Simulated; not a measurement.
A run for the program: R-PBE/def2-TZVPPD on SiH4 (SMILES [SiH4]) with ghost functions, monomers drawn apart or pushed together. Files ending in .json are basis or fitting sets from the Basis Set Exchange.

Input:
```yaml
crystal:
  periodic: [false, false, false]
  atoms:
    - {symbol: Si, position_ang: [0.07789432, 0.11017573, 0.28409625]}
    - {symbol: H, position_ang: [-1.12810851, -0.52551702, 0.86186070]}
    - {symbol: H, position_ang: [0.30971708, 1.43223084, 0.90175857]}
    - {symbol: H, position_ang: [-0.16681850, 0.30886611, -1.16749327]}
    - {symbol: H, position_ang: [1.25435851, -0.76945553, 0.44246395]}
basis:
  gaussian:
    orbitals: def2-TZVPPD.json
    ghost_atoms:
      - {symbol: C, position_ang: [-0.50429799, 0.51237803, 5.14667655]}
      - {symbol: O, position_ang: [0.46723645, -0.29454527, 4.49158897]}
      - {symbol: H, position_ang: [-1.50314466, 0.37855892, 4.71860659]}
      - {symbol: H, position_ang: [-0.20201353, 1.54771011, 4.99959142]}
      - {symbol: H, position_ang: [-0.54414894, 0.30967205, 6.22151385]}
      - {symbol: H, position_ang: [0.22965137, -1.22045152, 4.60445123]}
hamiltonian:
  xc: {name: PBE}
scf: {lower_state_search: off}
```

Output:

```
WARN dft: RAYON_NUM_THREADS=1 ignored (pool sized by the plan → 1); use --threads N
Functional definition: PBE
these checks for a lower state are left out or cut short: stability, starts, cluster_reference, orbital_swaps, neighbouring_geometries, increment
integrals: 0.15 GiB planned
1087 factors; their error is unknown
mean field: 1.12 GiB planned
mean field evaluation 1: about -7937.2986 eV, gradient 1.4e1 eV
mean field evaluation 2: about -7937.9138 eV, gradient 8.2e0 eV
mean field evaluation 4: about -7938.1634 eV, gradient 1.4e-1 eV
mean field evaluation 8: about -7938.1479 eV, gradient 2.7e-1 eV
mean field -7938.14802393 eV, -291.7215592093 hartree, gradient 8.0e-6 eV, S^2 0.000000; 0 other end points of the search recorded, 0 dependent functions left out
reference -7938.14806188 eV, -291.7215606041 hartree; 9, 9 occupied and 252, 252 virtual orbitals, 1087 factors
Total energy: -7938.14806188 eV, -291.7215606041 hartree
Checks for a lower state left out: stability, starts, cluster_reference, orbital_swaps, neighbouring_geometries, increment
```

Self-consistency was reached.

Cost: roughly 4 core-seconds.
